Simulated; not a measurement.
System: Al, charge 0, doublet.

Quantity: first ionisation energy (Al+ (singlet) against Al (doublet)), in eV. UHF or UKS for unpaired electrons; spin-orbit terms are left out. CBS(X,Y): correlation extrapolated as X^-3, Hartree-Fock from the larger set. A bracket is a step between two methods taken in the basis named. Functionals run without relativity, which enters their misses. Double hybrids freeze cores in their MP2 part. '+ core + X2C': CCSD(T) terms for core correlation (cc-pwCVTZ, 1s frozen past Ne) and scalar relativity (cc-pVTZ-DK). Full CI freezes restricted core orbitals, also for open shells; the composite that ends in it estimates full CI at the basis-set limit. For partners of very few electrons the exact lower level stands in for a higher one.

Measured: 5.99 eV (NIST values in pymatgen's periodic table), between the lowest fine-structure levels.

What does PBE/def2-TZVPD give here, and how do the other levels compare?

PBE gives 6.06 eV, 0.07 eV above it. Errors of the others: r2SCAN/def2-TZVPD 0.17; PBE0/def2-TZVPD 0.09; wB97M-V/def2-TZVPD -0.34; B2PLYP/def2-TZVPD -0.11; CCSD(T)/CBS(aug-cc-pV(T+d)Z,aug-cc-pV(Q+d)Z) + core + X2C -0.04; CCSD(T)/CBS(aug-cc-pV(T+d)Z,aug-cc-pV(Q+d)Z) + [FCI - CCSD(T)]/aug-cc-pV(Q+d)Z + core + X2C -0.03 eV. Nearer than PBE: CCSD(T)/CBS(aug-cc-pV(T+d)Z,aug-cc-pV(Q+d)Z) + core + X2C, CCSD(T)/CBS(aug-cc-pV(T+d)Z,aug-cc-pV(Q+d)Z) + [FCI - CCSD(T)]/aug-cc-pV(Q+d)Z + core + X2C.
